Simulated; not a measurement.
NiS in space group R3m (No. 160; Ni on 9b, S on 9b), PBE in a plane-wave PAW code, all energies at zero smearing, with the estimated change up to a 700 eV cutoff added, with one set of potentials and settings (totals compare only within such a set). Cell of 6 atoms (3 Ni, 3 S): -20227.566 eV.

```json
[
 {"element": "Ni", "reference phase": "Fm-3m, 1 atoms in the cell, spin-polarised", "E (eV/atom)": "-5839.7239"},
 {"element": "S", "reference phase": "Fddd, 32 atoms in the cell", "E (eV/atom)": "-902.0599"}
]
```

Formation energy per atom, worked out: (-20227.566 − 3×(-5839.7239) − 3×(-902.0599))/6 = -0.369 eV/atom (-36 kJ per mol of atoms), at 0 K, without zero-point energy or fitted corrections.

Measured, for comparison: ΔH_f (eV/atom) -0.46 [room temperature; 298 K; as given in McBride, Gordon, Reno, NASA TM-4513 (1993)] against -0.37. The calculation is for a static lattice.

The first step of the workflow began from a Materials Project structure, measured or hypothetical; the Crystallography Open Database files this formula in space group No. 160, but the cells were not matched. Whether it is the stable phase at ambient conditions was not checked. Symmetry was held in the PBE relaxation; whether a distortion lowers the energy is not shown. The run is not spin-polarised. The references are the lowest solids computed at this level, not always the standard phases.

Potentials: the later of the program's two PAW sets.
